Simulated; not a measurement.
Species: COS, net charge 0, triplet state. 
Geometry from a B3LYP-D3(BJ)/def2-TZVP optimisation:
```xyz
3

O     -1.5809     0.0693     0.1906
C     -0.6388    -0.0449    -0.5088
S      1.0300    -0.0178     0.0955
```
Charge 0, spin multiplicity 3.

Total electronic energies in hartree. Frozen core in correlated methods unless marked; unrestricted references for open shells; no spin-orbit coupling. No relativistic terms. CBS(X,Y): correlation extrapolated as X^-3; Hartree-Fock from the larger set.

```json
[
 {"level": "HF/aug-cc-pV(Q+d)Z", "program": "unnamed code", "energy (Eh)": "-510.26526"},
 {"level": "PBE-D4/def2-TZVPD", "program": "unnamed code + dftd4", "energy (Eh)": "-511.19977"},
 {"level": "B3LYP/def2-TZVPD", "program": "unnamed code", "energy (Eh)": "(withheld)"},
 {"level": "PBE0-D4/def2-TZVP", "program": "unnamed code + dftd4", "energy (Eh)": "-511.22028"},
 {"level": "PBE0/def2-QZVPP", "program": "unnamed code", "energy (Eh)": "-511.23667"},
 {"level": "LC-wPBE-D4/def2-TZVPD", "program": "unnamed code + dftd4", "energy (Eh)": "(withheld)"},
 {"level": "wB97M-V/def2-TZVPD", "program": "unnamed code", "energy (Eh)": "(withheld)"},
 {"level": "B2GP-PLYP-D3(BJ)/def2-TZVPD", "program": "unnamed code + dftd3", "energy (Eh)": "-511.21325"},
 {"level": "B2PLYP/def2-TZVPD", "program": "unnamed code", "energy (Eh)": "-511.28141"},
 {"level": "MP2/cc-pV(T+d)Z", "program": "unnamed code", "energy (Eh)": "-510.75339"},
 {"level": "MP2/cc-pVTZ", "program": "unnamed code", "energy (Eh)": "-510.75200"},
 {"level": "SCS-MP2/STO-3G", "program": "unnamed code", "energy (Eh)": "-504.46371"},
 {"level": "CCSD(T)/aug-cc-pV(T+d)Z", "program": "unnamed code", "energy (Eh)": "-510.81239"},
 {"level": "CCSD(T)/cc-pV(T+d)Z", "program": "unnamed code", "energy (Eh)": "-510.80002"},
 {"level": "CCSD(T)/CBS(cc-pV(T+d)Z,cc-pV(Q+d)Z)", "program": "unnamed code", "energy (Eh)": "-510.8765"}
]
```

Q: Fill in the missing entries.

A: 
- B3LYP/def2-TZVPD, energy (Eh): -511.50248
- LC-wPBE-D4/def2-TZVPD, energy (Eh): -511.28815
- wB97M-V/def2-TZVPD, energy (Eh): -511.43037
